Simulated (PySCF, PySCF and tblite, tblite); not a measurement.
**C₃H₄FN: conformers and averaged spectra**

Aim: find the conformers of C₃H₄FN (`N#CCCF`), weigh them, and average their properties.

Programs: PySCF 2.14.0 with density-fitted response routines of our own, and tblite 0.8.0. All values are computed, except where a source is named. Atoms count from 0 throughout.

## 1. The molecule as given

9 atoms, charge 0, multiplicity 1; geometry from: MMFF94s geometry.

Bonds of the start (Å): C1–C2 1.44, C2–C3 1.51, C2–H5 1.10, C2–H6 1.10, C3–F4 1.35, C3–H7 1.09, C3–H8 1.10, N0–C1 1.18.

## 2. GFN2-xTB relaxation, conformer 1

The job: settings as JSON, then the geometry in Å.

```
{"job": {"xc": "GFN2-xTB", "basis": "xTB", "kind": "relax"}, "charge": 0, "multiplicity": 1}
N      2.414700    -0.622200     0.695600
C      1.481000    -0.112900     0.189800
C      0.325900     0.499500    -0.418600
C     -0.914700    -0.345300    -0.220700
F     -1.976200     0.258100    -0.797200
H      0.478500     0.645800    -1.497900
H      0.144500     1.503700    -0.007000
H     -0.797200    -1.339500    -0.659000
H     -1.143000    -0.481100     0.851000
```

Started as:

```bash
$ OMP_NUM_THREADS=1 python ens_run.py task.json out
```

One launch serves the whole session.

Standard output:

```text
step      E/eV     max force
  0    -437.23169    4.159
  1    -436.79911   14.837
  2    -437.31658    1.271
  3    -437.32484    0.466
  4    -437.33025    0.445
  5    -437.33289    0.425
  6    -437.33480    0.181
  7    -437.33515    0.066
  8    -437.33544    0.106
  9    -437.33574    0.131
 10    -437.33598    0.096
 11    -437.33608    0.027
 12    -437.33608    0.027
 13    -437.33609    0.060
 14    -437.33614    0.019
 15    -437.33615    0.010
 16    -437.33616    0.010
 17    -437.33616    0.006
 18    -437.33616    0.005
 19    -437.33617    0.006
 20    -437.33617    0.007
 21    -437.33618    0.007
 22    -437.33618    0.007
 23    -437.33618    0.007
 24    -437.33619    0.005
 25    -437.33619    0.005
 26    -437.33619    0.005
 27    -437.33619    0.004
```

Relaxing gained 0.104 eV and moved the atoms by 0.03 Å on average (rms).

**GFN2-xTB relaxation, conformer 2**

The job: settings as JSON, then the geometry in Å.

```
{"job": {"xc": "GFN2-xTB", "basis": "xTB", "kind": "relax"}, "charge": 0, "multiplicity": 1}
N      2.361300    -0.126600     1.140300
C      1.428400     0.129700     0.468700
C      0.302000     0.425000    -0.387700
C     -0.910600    -0.402100    -0.019400
F     -1.425500     0.048300     1.169000
H      0.562600     0.222300    -1.433900
H      0.043800     1.495200    -0.316600
H     -1.689500    -0.313800    -0.762100
H     -0.658900    -1.471900     0.116600
```

Standard output:

```text
step      E/eV     max force
  0    -437.19827    4.196
  1    -436.73773   15.235
  2    -437.28039    1.280
  3    -437.28793    0.445
  4    -437.29152    0.342
  5    -437.29338    0.352
  6    -437.29498    0.172
  7    -437.29526    0.046
  8    -437.29538    0.053
  9    -437.29545    0.049
 10    -437.29550    0.028
 11    -437.29550    0.028
 12    -437.29550    0.070
 13    -437.29554    0.015
 14    -437.29555    0.015
 15    -437.29557    0.023
 16    -437.29558    0.017
 17    -437.29559    0.008
 18    -437.29559    0.005
 19    -437.29560    0.006
 20    -437.29560    0.004
```

The energy fell by 0.097 eV, and the atoms moved 0.02 Å (root mean square).

## 3. DFT optimisation, start 1: PBE0-D3(BJ)/def2-SVP

The job: settings as JSON, then the geometry in Å.

```
{"job": {"kind": "geom", "xc": "PBE0", "basis": "def2-SVP", "d3": "d3bj", "grid": 1, "maxiter": 40}, "charge": 0, "multiplicity": 1}
N      2.390569    -0.594924     0.673435
C      1.480651    -0.104892     0.187267
C      0.327415     0.505488    -0.422794
C     -0.917045    -0.357874    -0.209308
F     -1.996378     0.247054    -0.797818
H      0.513678     0.628434    -1.493821
H      0.171878     1.494206     0.018949
H     -0.806753    -1.342927    -0.674593
H     -1.150455    -0.468570     0.854775
```

Standard output:

```text
step      E/eV     max force
  0     -7368.67313   1.9617
  1     -7368.70999   0.1371
  2     -7368.71053   0.0194
```

Wall time 6.8 s (1 thread of Arm Neoverse V2, shared host); peak memory 0.36 GiB.

Relaxing gained 0.037 eV and moved the atoms by 0.02 Å on average (rms).

## 4. DFT optimisation, start 2: PBE0-D3(BJ)/def2-SVP

The job: settings as JSON, then the geometry in Å.

```
{"job": {"kind": "geom", "xc": "PBE0", "basis": "def2-SVP", "d3": "d3bj", "grid": 1, "maxiter": 40}, "charge": 0, "multiplicity": 1}
N      2.329690    -0.115442     1.123108
C      1.438641     0.133629     0.453997
C      0.308269     0.428772    -0.394562
C     -0.913833    -0.409049    -0.011150
F     -1.441120     0.033525     1.171989
H      0.582492     0.215238    -1.430585
H      0.065498     1.491127    -0.300633
H     -1.702505    -0.308027    -0.764596
H     -0.653573    -1.463778     0.127252
```

Standard output:

```text
step      E/eV     max force
  0     -7368.63661   1.9894
  1     -7368.68484   0.3520
  2     -7368.68143   0.2857
  3     -7368.68863   0.0411
  4     -7368.68919   0.0377
  5     -7368.68928   0.0086
```

Run time: 13 s. Hardware: 1 thread of Arm Neoverse V2, shared host; peak memory 0.36 GiB.

Relaxing gained 0.053 eV and moved the atoms by 0.09 Å on average (rms).

## 5. Shieldings, conformer 1: PBE0/pcSseg-2

The job: settings as JSON, then the geometry in Å.

```
{"job": {"xc": "PBE0", "basis": "pcSseg-2", "kind": "nmr", "pop": true}, "charge": 0, "multiplicity": 1}
N      2.408874    -0.606118     0.686360
C      1.493467    -0.102709     0.189307
C      0.316650     0.496413    -0.420783
C     -0.930045    -0.353640    -0.214778
F     -1.986959     0.274632    -0.808474
H      0.496064     0.632007    -1.499220
H      0.154654     1.497221     0.010276
H     -0.799207    -1.350645    -0.666534
H     -1.139937    -0.481165     0.859938
```

Standard output:

```text
coarse grid: 7888 points
cycle   1  E = -271.0326048791  dE =  5.189e-01  |g| = 5.862e-01  |ddm| = 2.054e+00
cycle   2  E = -270.8390101848  dE =  1.936e-01  |g| = 1.147e+00  |ddm| = 1.099e+00
cycle   3  E = -271.0941975449  dE = -2.552e-01  |g| = 1.686e-01  |ddm| = 7.608e-01
cycle   4  E = -271.0990298442  dE = -4.832e-03  |g| = 6.772e-02  |ddm| = 1.202e-01
cycle   5  E = -271.0998460921  dE = -8.162e-04  |g| = 1.265e-02  |ddm| = 4.227e-02
cycle   6  E = -271.0998793067  dE = -3.321e-05  |g| = 2.499e-03  |ddm| = 1.121e-02
cycle   7  E = -271.0998805488  dE = -1.242e-06  |g| = 5.396e-04  |ddm| = 1.888e-03
final grid: 77712 points
cycle   8  E = -271.1031621788  dE = -6.917e-05  |g| = 5.693e-03  |ddm| = 3.540e-02
cycle   9  E = -271.1031600426  dE =  2.136e-06  |g| = 6.888e-03  |ddm| = 8.100e-03
cycle  10  E = -271.1031693320  dE = -9.289e-06  |g| = 1.080e-03  |ddm| = 3.955e-03
cycle  11  E = -271.1031694881  dE = -1.561e-07  |g| = 4.197e-04  |ddm| = 1.006e-03
cycle  12  E = -271.1031695090  dE = -2.090e-08  |g| = 2.511e-04  |ddm| = 3.024e-04
cycle  13  E = -271.1031695220  dE = -1.293e-08  |g| = 3.708e-05  |ddm| = 1.382e-04
cycle  14  E = -271.1031695222  dE = -2.749e-10  |g| = 7.853e-06  |ddm| = 3.344e-05
converged SCF energy = -271.1031695222

GIAO shielding tensors (ppm)
atom      isotropic    diamagn.    paramagn.     s11        s22        s33       span
  0 N      -44.136     333.818    -377.954   -223.967   -212.297    303.857    527.824
  1 C       61.678     264.314    -202.636    -54.685    -52.614    292.332    347.017
  2 C      163.536     242.829     -79.293    143.162    165.712    181.734     38.573
  3 C      101.912     238.137    -136.224     66.232     77.110    162.395     96.163
  4 F      411.351     464.425     -53.074    379.028    394.753    460.272     81.244
  5 H       28.709      28.027       0.682     24.718     27.870     33.539      8.820
  6 H       28.709      28.591       0.118     24.717     27.878     33.533      8.817
  7 H       26.801      28.961      -2.160     23.054     27.564     29.784      6.729
  8 H       26.801      29.364      -2.563     23.049     27.568     29.786      6.737
```

Run time: 20 s. Hardware: 1 thread of Arm Neoverse V2, shared host; peak memory 1.1 GiB.

In short: HOMO -9.66 eV, LUMO 0.12 eV; dipole 2.24 D.

## 6. Single-point energy, conformer 1: PBE0/def2-TZVP

Changed since step 5:

```diff
@@ -1,2 +1,2 @@
-{"job": {"xc": "PBE0", "basis": "pcSseg-2", "kind": "nmr", "pop": true}, "charge": 0, "multiplicity": 1}
+{"job": {"xc": "PBE0", "basis": "def2-TZVP", "kind": "sp"}, "charge": 0, "multiplicity": 1}
 N      2.408874    -0.606118     0.686360
```

Standard output:

```text
coarse grid: 7888 points
cycle   1  E = -271.0420460000  dE =  5.233e-01  |g| = 5.816e-01  |ddm| = 2.326e+00
cycle   2  E = -270.8483956660  dE =  1.937e-01  |g| = 1.147e+00  |ddm| = 1.725e+00
cycle   3  E = -271.1035872093  dE = -2.552e-01  |g| = 1.659e-01  |ddm| = 1.194e+00
cycle   4  E = -271.1081466424  dE = -4.559e-03  |g| = 6.835e-02  |ddm| = 1.530e-01
cycle   5  E = -271.1089844546  dE = -8.378e-04  |g| = 1.293e-02  |ddm| = 5.961e-02
cycle   6  E = -271.1090197128  dE = -3.526e-05  |g| = 2.284e-03  |ddm| = 1.270e-02
cycle   7  E = -271.1090207379  dE = -1.025e-06  |g| = 5.600e-04  |ddm| = 2.217e-03
final grid: 77712 points
cycle   8  E = -271.1039420520  dE = -4.765e-05  |g| = 5.659e-03  |ddm| = 5.804e-02
cycle   9  E = -271.1039403191  dE =  1.733e-06  |g| = 6.544e-03  |ddm| = 9.112e-03
cycle  10  E = -271.1039489026  dE = -8.584e-06  |g| = 1.064e-03  |ddm| = 4.336e-03
cycle  11  E = -271.1039490551  dE = -1.525e-07  |g| = 3.373e-04  |ddm| = 1.359e-03
cycle  12  E = -271.1039490663  dE = -1.120e-08  |g| = 2.190e-04  |ddm| = 3.481e-04
cycle  13  E = -271.1039490762  dE = -9.904e-09  |g| = 3.785e-05  |ddm| = 1.452e-04
cycle  14  E = -271.1039490765  dE = -2.904e-10  |g| = 7.376e-06  |ddm| = 4.091e-05
converged SCF energy = -271.1039490765
```

It took 5.4 s on 1 thread of Arm Neoverse V2, shared host; peak memory 0.72 GiB.

This run: HOMO -9.63 eV, LUMO 0.34 eV; dipole 2.27 D.

## 7. Shieldings, conformer 2: PBE0/pcSseg-2

The job: settings as JSON, then the geometry in Å.

```
{"job": {"xc": "PBE0", "basis": "pcSseg-2", "kind": "nmr", "pop": false}, "charge": 0, "multiplicity": 1}
N      2.345836    -0.037350     1.181387
C      1.441673     0.162641     0.488472
C      0.302352     0.395964    -0.390440
C     -0.931350    -0.402634    -0.004723
F     -1.357635    -0.034760     1.237721
H      0.595252     0.140397    -1.421988
H      0.063435     1.471706    -0.378770
H     -1.734460    -0.206532    -0.735073
H     -0.711543    -1.483436    -0.001766
```

Standard output:

```text
coarse grid: 7888 points
cycle   1  E = -271.0281842723  dE =  5.235e-01  |g| = 5.941e-01  |ddm| = 2.041e+00
cycle   2  E = -270.8306452081  dE =  1.975e-01  |g| = 1.159e+00  |ddm| = 1.164e+00
cycle   3  E = -271.0927519613  dE = -2.621e-01  |g| = 1.717e-01  |ddm| = 8.141e-01
cycle   4  E = -271.0977959026  dE = -5.044e-03  |g| = 7.059e-02  |ddm| = 1.181e-01
cycle   5  E = -271.0986828284  dE = -8.869e-04  |g| = 1.265e-02  |ddm| = 4.324e-02
cycle   6  E = -271.0987154057  dE = -3.258e-05  |g| = 2.773e-03  |ddm| = 1.135e-02
cycle   7  E = -271.0987169318  dE = -1.526e-06  |g| = 5.009e-04  |ddm| = 2.175e-03
final grid: 77712 points
cycle   8  E = -271.1021704227  dE = -6.901e-05  |g| = 5.777e-03  |ddm| = 3.237e-02
cycle   9  E = -271.1021684641  dE =  1.959e-06  |g| = 6.842e-03  |ddm| = 8.267e-03
cycle  10  E = -271.1021779000  dE = -9.436e-06  |g| = 1.148e-03  |ddm| = 4.136e-03
cycle  11  E = -271.1021780753  dE = -1.753e-07  |g| = 5.094e-04  |ddm| = 1.006e-03
cycle  12  E = -271.1021781152  dE = -3.985e-08  |g| = 2.482e-04  |ddm| = 3.511e-04
cycle  13  E = -271.1021781274  dE = -1.225e-08  |g| = 3.500e-05  |ddm| = 1.336e-04
cycle  14  E = -271.1021781277  dE = -2.311e-10  |g| = 7.307e-06  |ddm| = 3.242e-05
converged SCF energy = -271.1021781277

GIAO shielding tensors (ppm)
atom      isotropic    diamagn.    paramagn.     s11        s22        s33       span
  0 N      -42.918     334.048    -376.965   -222.678   -210.252    304.177    526.855
  1 C       59.427     263.319    -203.892    -59.149    -53.307    290.736    349.885
  2 C      162.254     243.492     -81.238    149.088    162.331    175.344     26.256
  3 C      102.055     236.702    -134.647     68.161     81.578    156.427     88.265
  4 F      414.367     466.399     -52.032    380.387    407.221    455.492     75.104
  5 H       29.081      28.550       0.531     24.397     27.865     34.980     10.584
  6 H       28.606      28.468       0.139     24.370     27.634     33.815      9.445
  7 H       26.919      28.169      -1.251     22.805     26.979     30.973      8.168
  8 H       26.734      28.771      -2.037     22.840     26.681     30.680      7.839
```

Run time: 18 s. Hardware: 1 thread of Arm Neoverse V2, shared host; peak memory 1.1 GiB.

In short: HOMO -9.52 eV, LUMO -0.07 eV; dipole 4.65 D.

[end of part 1 of 2]
